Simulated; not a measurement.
Input for the program: U-CCSD(T)/6-31G on LiCl, a point of a bond scan (R = 1.815 Å).

Input:
```yaml
crystal:
  periodic: [false, false, false]
  atoms:
    - {symbol: Li, position_ang: [-0.00000000, -0.00000000, -1.71432359]}
    - {symbol: Cl, position_ang: [0.00000000, 0.00000000, 0.10084256]}
basis:
  gaussian:
    orbitals: 6-31G
correlation: {method: ccsd_t, electrons: outside_noble_gas}
scf: {omitted_lower_state_checks: [cluster_reference]}
magnetization: {spin_polarized: true, initial_magnetization: 0}
```

Program output:

```
WARN dft: RAYON_NUM_THREADS=1 ignored (pool sized by the plan → 1); use --threads N
Functional definition: HF
these checks for a lower state are left out or cut short: cluster_reference
integrals: 0.00 GiB planned
266 factors; integrals over basis functions are off by at most 5.5e-5 eV
mean field: 0.05 GiB planned
mean field evaluation 1: about -12706.2642 eV, gradient 1.1e1 eV
mean field evaluation 2: about -12706.3193 eV, gradient 1.1e1 eV
mean field evaluation 4: about -12707.1600 eV, gradient 3.1e-1 eV
mean field evaluation 8: about -12707.1709 eV, gradient 3.1e-4 eV
mean field -12707.17093835 eV, -466.9799187544 hartree, gradient 2.5e-6 eV, S^2 0.000000; 0 other end points of the search recorded, 0 dependent functions left out
6 core orbitals not correlated
reference -12707.17093835 eV, -466.9799187544 hartree; 4, 4 occupied and 12, 12 virtual orbitals, 266 factors
second order -1.20341376 eV of doubles, -0.00000000 eV of singles
coupled cluster: 0.05 GiB planned
cycle   1  -1.31031314 eV  change   -1.1e-1 eV  update   4.0e-2
cycle   2  -1.35536973 eV  change   -4.5e-2 eV  update   1.2e-2
cycle   3  -1.36440912 eV  change   -9.0e-3 eV  update   5.4e-3
cycle   4  -1.36432096 eV  change    8.8e-5 eV  update   1.2e-3
cycle   5  -1.36389674 eV  change    4.2e-4 eV  update   4.1e-4
cycle   6  -1.36378689 eV  change    1.1e-4 eV  update   1.5e-4
cycle   7  -1.36378974 eV  change   -2.9e-6 eV  update   4.1e-5
cycle   8  -1.36379075 eV  change   -1.0e-6 eV  update   1.7e-5
cycle   9  -1.36379293 eV  change   -2.2e-6 eV  update   3.1e-6
perturbative correction -0.01979759 eV, -0.0007275480 hartree
Total energy: -12708.55452886 eV, -467.0307647681 hartree
Checks for a lower state left out: cluster_reference
```

Self-consistency was reached.

Cost: roughly 0.20 core-seconds.
